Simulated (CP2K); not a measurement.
**Si2H5O (SMILES [SiH2]O[SiH3]) at GFN1-xTB**

Aim: the vertical doublet–quartet gap of Si2H5O at GFN1-xTB, from 2 runs. 

The results are computed with CP2K 2026.2.

5 further runs of the same task are left out: 2 that didn't finish, 3 set aside as unsound or not needed. Runs told in other sessions of the task aren't counted.

### Step 1. The system as given

Si2H5O has 8 atoms, charge 0, and is taken as a doublet. As SMILES, `[SiH2]O[SiH3]`. The coordinates come from a PBE0-D4/def2-TZVP relaxation. This is one conformer, not always the lowest.

Bond lengths: Si1–O2 1.637 Å, O2–Si3 1.638 Å, Si1–H4 1.490 Å, Si1–H5 1.494 Å, Si3–H6 1.482 Å, Si3–H7 1.485 Å, Si3–H8 1.486 Å. Angles: Si1–O2–Si3 146.3°, O2–Si1–H4 107.9°, O2–Si1–H5 109.9°, O2–Si3–H6 108.1°, O2–Si3–H7 109.9°, O2–Si3–H8 110.1°, H4–Si1–H5 110.4°, H6–Si3–H7 109.7°, H6–Si3–H8 109.8°, H7–Si3–H8 109.2°.

### Step 2. The energy at GFN1-xTB

Input file molecule.xyz:

```xyz
8

Si    -1.281200     0.933000    -0.865900
O     -0.352300    -0.279200    -0.276900
Si     0.765000    -0.723000     0.835900
H     -1.902800     0.458100    -2.133600
H     -0.440600     2.142000    -1.118700
H      1.291900    -2.054600     0.453100
H      0.138100    -0.799300     2.180400
H      1.874100     0.266000     0.869800
```

Input file mol.inp:

```
&FORCE_EVAL
 METHOD Quickstep
 &DFT
  CHARGE 0
  MULTIPLICITY 2
  UKS T
  ! Quickstep
  &QS
   METHOD XTB
   EPS_DEFAULT 1.0E-10
   &XTB
    GFN_TYPE 1
    CHECK_ATOMIC_CHARGES F
   &END XTB
  &END QS
  &POISSON
   PERIODIC NONE
   POISSON_SOLVER ANALYTIC
  &END POISSON
  ! self-consistent field
  &SCF
   SCF_GUESS ATOMIC
   EPS_SCF 1.0E-07
   MAX_SCF 80
   &DIAGONALIZATION
    ALGORITHM STANDARD
   &END DIAGONALIZATION
   &MIXING
    METHOD BROYDEN_MIXING
    ALPHA 0.4
    NBUFFER 8
   &END MIXING
  &END SCF
  ! extra output
  &PRINT
   &MOMENTS
    PERIODIC F
    REFERENCE COM
    MAX_MOMENT 1
   &END MOMENTS
   &MO ON
    ENERGIES T
    OCCUPATION_NUMBERS T
    NDIGITS 6
    &EACH
     QS_SCF 0
    &END EACH
    ADD_LAST NUMERIC
   &END MO
   &HIRSHFELD OFF
   &END HIRSHFELD
  &END PRINT
 &END DFT
 &SUBSYS
  &CELL
   ABC [angstrom] 19.8 20.2 20.3
   PERIODIC NONE
  &END CELL
  &TOPOLOGY
   COORD_FILE_NAME molecule.xyz
   COORD_FILE_FORMAT XYZ
   &CENTER_COORDINATES
   &END CENTER_COORDINATES
  &END TOPOLOGY
 &END SUBSYS
&END FORCE_EVAL

&GLOBAL
 PROJECT mol
 RUN_TYPE ENERGY
 PRINT_LEVEL MEDIUM
&END GLOBAL
```

Started as:

```
$ OMP_NUM_THREADS=1 cp2k.psmp -i mol.inp > mol.out 2>&1
```

What it wrote:

```text
CP2K| version string:                                       CP2K version 2026.2
 CP2K| Input file name                                                   mol.inp

 GLOBAL| Basis set file name                                           BASIS_SET
 GLOBAL| Potential file name                                           POTENTIAL
 GLOBAL| Coordinate file name                                       molecule.xyz
 GLOBAL| Method name                                                        CP2K
 GLOBAL| Project name                                                        mol
 GLOBAL| Run type                                                         ENERGY
 GLOBAL| FFT library                                                       FFTW3
 GLOBAL| Diagonalization library                                       ScaLAPACK
 GLOBAL| Global print level                                               MEDIUM
 GLOBAL| Total number of message passing processes                             1
 GLOBAL| Number of threads for this process                                    1
 GLOBAL| CPU model name                                                  UNKNOWN

 CELL| Volume [angstrom^3]:                                          8119.188000
 CELL| Vector a [angstrom]:      19.800     0.000     0.000   |a| =    19.800000
 CELL| Vector b [angstrom]:       0.000    20.200     0.000   |b| =    20.200000
 CELL| Vector c [angstrom]:       0.000     0.000    20.300   |c| =    20.300000
 CELL| Angle (b,c), alpha [degree]:                                    90.000000
 CELL| Angle (a,c), beta  [degree]:                                    90.000000
 CELL| Angle (a,b), gamma [degree]:                                    90.000000
 CELL| Numerically orthorhombic:                                             YES
 CELL| Periodicity                                                          NONE

 GENERATE|  Preliminary Number of Bonds generated:                             0
 GENERATE|  Achieved consistency in connectivity generation.

 xTB| Parameter file                                             xTB1_parameters
 xTB| Basis expansion STO-NG                                                   6
 xTB| Basis expansion STO-NG for Hydrogen                                      4
 xTB| Repulsive pair potential accuracy                               0.1000E-09
 xTB| Repulsive enhancement factor                                      0.000000
 xTB| Halogen interaction potential                                            T
 xTB| Halogen interaction potential cutoff radius                         20.000
 xTB| Nonbonded interactions                                                   F
 xTB| vdW potential type:                                              DFTD3(BJ)
 xTB| D3 Dispersion: Parameter                                         dftd3.dat
 xTB| Huckel constants ks kp kd                        1.850     2.250     2.000
 xTB| Huckel constants ksp k2sh                                  2.080     2.850
 xTB| Mataga-Nishimoto exponent                                            2.000
 xTB| Repulsion potential exponent                                         1.500
 xTB| Coordination number scaling kcn(s) kcn(p) kc     0.006    -0.003    -0.005
 xTB| Electronegativity scaling                                           -0.007
 xTB| Halogen potential scaling kxr kx2                          1.300     0.440
 xTB| SCC mixer:                                                       AUTO
 xTB| tblite accuracy:                                                 1.000E+00
 xTB| tblite SCC mixer damping:                                            0.400
 xTB| tblite SCC mixer iterations:                                           250
 xTB| tblite SCC mixer memory:                                               250
 xTB| tblite SCC mixer solver:                                         GVD
 xTB| tblite SCC mixer omega0:                                         1.000E-02
 xTB| tblite SCC mixer min weight:                                     1.000E+00
 xTB| tblite SCC mixer max weight:                                     1.000E+05
 xTB| tblite SCC mixer weight factor:                                  1.000E-02

 vdW POTENTIAL|                                                   Pair Potential
 vdW POTENTIAL|          DFT-D3 (Version 3.1)
 vdW POTENTIAL|          Potential Form: S. Grimme et al, JCP 132: 154104 (2010)
 vdW POTENTIAL|          BJ Damping: S. Grimme et al, JCC 32: 1456 (2011)
 vdW POTENTIAL|          Cutoff Radius [Bohr]:                             15.00
 vdW POTENTIAL|          s6 Scaling Factor:                               1.0000
 vdW POTENTIAL|          a1 Damping Factor:                               0.6300
 vdW POTENTIAL|          s8 Scaling Factor:                               2.4000
 vdW POTENTIAL|          a2 Damping Factor:                               5.0000
 vdW POTENTIAL|          Cutoff for CN calculation:                   0.1000E-05

 ATOMIC KIND INFORMATION

  1. Atomic kind: Si                                    Number of atoms:       2

     Orbital Basis Set                                            Silicon_STO-6G

       Number of orbital shell sets:                                           3
       Number of orbital shells:                                               3
       Number of primitive Cartesian functions:                               18
       Number of Cartesian basis functions:                                   10
       Number of spherical basis functions:                                    9
       Norm type:                                                              2

[... 108 lines left out ...]
  Step     Update method      Time    Convergence         Total energy    Change
[... 47 lines left out ...]
  *** SCF run converged in    45 steps ***

  Core Hamiltonian energy:                                    -11.27060703770966
  Repulsive potential energy:                                   0.06773820513842
  Electronic energy:                                            0.02160659404752
  DFTB3 3rd order energy:                                       0.00448556178090
  Dispersion energy:                                           -0.00226113681421
  Correction for halogen bonding:                               0.00000000000000

  Total energy:                                               -11.17903781355702

 MULLIKEN POPULATION ANALYSIS

 # Atom  Element  Kind  Atomic population (alpha,beta)   Net charge  Spin moment
      1   Si         1           2.258797     1.425755     0.315448     0.833042
      3   Si         1           1.809475     1.803090     0.387435     0.006385
      2   O          2           3.193859     3.171064    -0.364924     0.022795
[... 4 lines of this table left out ...]
      8   H          3           0.536884     0.536578    -0.073461     0.000306
 # Total charge and spin        10.000000     9.000000    -0.000000

 TB_DIPOLE| Dipole type                                             non-periodic
 TB_DIPOLE| Ref. Point [Bohr]      18.26631632      19.03897587      19.01364033
 TB_DIPOLE| Moment [a.u.]          -0.14596879       0.25865937       0.17041854
 TB_DIPOLE| Moment [Debye]         -0.37101563       0.65744647       0.43316069
 TB_DIPOLE| Derivative [a.u.]       0.00000000       0.00000000       0.00000000

 MO| ALPHA EIGENVALUES AND OCCUPATION NUMBERS
 MO|
 MO|  Index      Eigenvalue [a.u.]        Eigenvalue [eV]             Occupation
 MO|      1              -0.772372             -21.017304               1.000000
 MO|      2              -0.643805             -17.518813               1.000000
 MO|      3              -0.587773             -15.994114               1.000000
[... 6 lines of this table left out ...]
 MO|     10              -0.310603              -8.451933               1.000000
 MO| Sum:                                                              10.000000
 MO| E(Fermi):           -0.310603 a.u.         -8.451933 eV

 MO| BETA EIGENVALUES AND OCCUPATION NUMBERS
 MO|
 MO|  Index      Eigenvalue [a.u.]        Eigenvalue [eV]             Occupation
 MO|      1              -0.772372             -21.017304               1.000000
 MO|      2              -0.643805             -17.518813               1.000000
 MO|      3              -0.587773             -15.994114               1.000000
[... 5 lines of this table left out ...]
 MO|      9              -0.450008             -12.245346               1.000000
 MO| Sum:                                                               9.000000
 MO| E(Fermi):           -0.450008 a.u.        -12.245346 eV

 ENERGY| Total FORCE_EVAL ( QS ) energy [hartree]            -11.179037813557022

 MEMORY| Estimated peak process memory [MiB]                                 152

 -------------------------------------------------------------------------------
 ----                             MULTIGRID INFO                            ----
 -------------------------------------------------------------------------------
 total grid count     :          2162              cutoff [a.u.]            1.00

 -------------------------------------------------------------------------------
 -                                                                             -
 -                                T I M I N G                                  -
 -                                                                             -
 -------------------------------------------------------------------------------
 SUBROUTINE                       CALLS  ASD         SELF TIME        TOTAL TIME
                                MAXIMUM       AVERAGE  MAXIMUM  AVERAGE  MAXIMUM
 CP2K                                 1  1.0    0.005    0.005    0.121    0.121
 qs_energies                          1  2.0    0.000    0.000    0.062    0.062
 scf_env_do_scf                       1  3.0    0.000    0.000    0.059    0.059
 scf_env_do_scf_inner_loop           45  4.0    0.002    0.002    0.058    0.058
 qs_init_subsys                       1  2.0    0.002    0.002    0.053    0.053
 qs_scf_new_mos                      45  5.0    0.000    0.000    0.047    0.047
 qs_dispersion_pairpot_init           1  3.0    0.046    0.046    0.046    0.046
 calculate_dm_sparse                 92  6.0    0.000    0.000    0.027    0.027
 cp_dbcsr_plus_fm_fm_t               92  7.0    0.000    0.000    0.027    0.027
 dbcsr_multiply_generic              92  8.0    0.002    0.002    0.022    0.022
 eigensolver                         91  6.0    0.003    0.003    0.013    0.013
 make_m2s                           184  9.0    0.001    0.001    0.009    0.009
 cp_fm_syevd                         91  7.0    0.008    0.008    0.009    0.009
 copy_dbcsr_to_fm                    92  6.0    0.000    0.000    0.008    0.008
 qs_ks_update_qs_env                 45  5.0    0.000    0.000    0.007    0.007
 -------------------------------------------------------------------------------

 -------------------------------------------------------------------------------
```

It took 0.32 s on 1 thread of Arm Neoverse V2, shared host.

[end of part 1 of 2]
